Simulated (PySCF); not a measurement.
This PySCF input asks for the NMR shieldings of SMILES CPC(C)(C)C, C$_{5}$H$_{13}$P; the geometry comes from GFN2-xTB.

```python
import basis_set_exchange as bse
import numpy as np
from pyscf import gto, dft
from pyscf.prop import nmr

atoms = """
C     2.336211    0.623093   -0.130814
P     0.875943    0.499819   -1.262927
C    -0.507826   -0.038726   -0.089825
C    -0.948518    1.178333    0.722612
C    -1.655287   -0.493095   -0.994847
C    -0.111563   -1.179135    0.844635
H     2.221867    1.494484    0.512222
H     3.219309    0.773082   -0.750362
H     2.470974   -0.270020    0.473947
H     1.164273   -0.804641   -1.693776
H    -1.800990    0.925965    1.352228
H    -0.143189    1.529408    1.365819
H    -1.238346    1.992031    0.059469
H    -1.922290    0.296562   -1.695450
H    -1.366119   -1.373033   -1.567700
H    -2.534688   -0.740992   -0.402075
H    -0.994807   -1.546213    1.366894
H     0.321855   -2.009175    0.287800
H     0.603388   -0.848494    1.594688
"""
names = dict.fromkeys(["C", "P", "H"], "pcSseg-1")
basis = {el: gto.basis.parse(bse.get_basis(n, elements=[el], fmt="nwchem")) for el, n in names.items()}
mol = gto.M(atom=atoms, basis=basis, charge=0, verbose=0)
mf = dft.RKS(mol, xc="PBE0")
mf.grids.level = 2
mf.grids.alignment = dft.numint.BLKSIZE   # the property module wants whole blocks of grid points
mf.conv_tol = 1e-9
mf.kernel()

calc = nmr.RKS(mf)   # GIAO
C = mf.mo_coeff
Co = C[:, mf.mo_occ > 0]
resp = mf.gen_response(singlet=True, hermi=2)
def vind(x):   # induced exchange potential for any number of trial vectors
    d = np.einsum("pi,xij,qj->xpq", C, 2 * x.reshape(-1, C.shape[1], Co.shape[1]), Co, optimize=True)
    return np.einsum("xpq,pi,qj->xij", resp(d - d.transpose(0, 2, 1)), C, Co, optimize=True).ravel()
mo1, _ = nmr.rhf.solve_mo1(calc, with_cphf=vind)
sigma = calc.kernel(mo1)
for i, s in enumerate(sigma):   # ppm
    w = np.linalg.eigvalsh((s + s.T) / 2)
    print("%2d %-2s iso %8.1f  s11 %8.1f  s22 %8.1f  s33 %8.1f" % (i, mol.atom_pure_symbol(i), w.mean(), *w))
```

Q: What are the results?

A: 
```
 0 C  iso    183.3  s11    172.6  s22    187.0  s33    190.1
 1 P  iso    374.5  s11    303.3  s22    340.2  s33    480.0
 2 C  iso    156.2  s11    152.6  s22    154.1  s33    162.0
 3 C  iso    158.7  s11    141.4  s22    148.2  s33    186.6
 4 C  iso    154.2  s11    135.2  s22    140.5  s33    187.0
 5 C  iso    154.0  s11    129.4  s22    147.4  s33    185.1
 6 H  iso     30.9  s11     26.0  s22     29.3  s33     37.2
 7 H  iso     30.8  s11     25.7  s22     27.5  s33     39.1
 8 H  iso     30.1  s11     24.5  s22     29.6  s33     36.1
 9 H  iso     28.7  s11     24.5  s22     28.1  s33     33.4
10 H  iso     30.8  s11     27.0  s22     28.1  s33     37.1
11 H  iso     30.6  s11     25.8  s22     29.7  s33     36.3
12 H  iso     30.6  s11     26.7  s22     27.9  s33     37.2
13 H  iso     30.4  s11     26.4  s22     28.2  s33     36.5
14 H  iso     30.6  s11     26.6  s22     28.4  s33     36.9
15 H  iso     30.6  s11     26.8  s22     27.8  s33     37.2
16 H  iso     30.4  s11     26.6  s22     27.9  s33     36.8
17 H  iso     30.6  s11     26.5  s22     28.4  s33     36.9
18 H  iso     30.1  s11     25.9  s22     29.1  s33     35.2
```

These numbers come from an equivalent density-fitted implementation of the same equations, which agrees with the script to about 0.01 ppm for H and up to a few tenths of a ppm for heavy atoms, so last digits may differ.

Size and cost of the density-fitted run: 174 basis functions, 36 s wall time on 1 thread of an Arm Neoverse N1, shared host; peak memory 0.8 GiB.
